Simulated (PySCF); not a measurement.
Computed with PySCF 2.14.0 with ωB97X-D3(BJ)/def2-TZVP // PBE0-D3(BJ)/def2-TZVP. Isolated molecules, 0 K electronic values unless said otherwise. Excitations are Tamm–Dancoff values on a coarser integration grid. The basis has no diffuse functions, so Rydberg states are missing or too high.

Reference species (SMILES): `C=C=CC` (neutral, multiplicity 1).

- HOMO = -9.61 eV
- T1 excitation (TDA) = 4.78 eV

Changed species: `C(=C[N+]#[C-])=C` (X = isocyano; the reference has X = methyl).

Problem. What does the change do to the HOMO and T1 excitation (TDA)?

Solution. the HOMO falls by 0.64 eV, to -10.25 eV; the T1 excitation (TDA) decreases by 0.55 eV, to 4.23 eV.
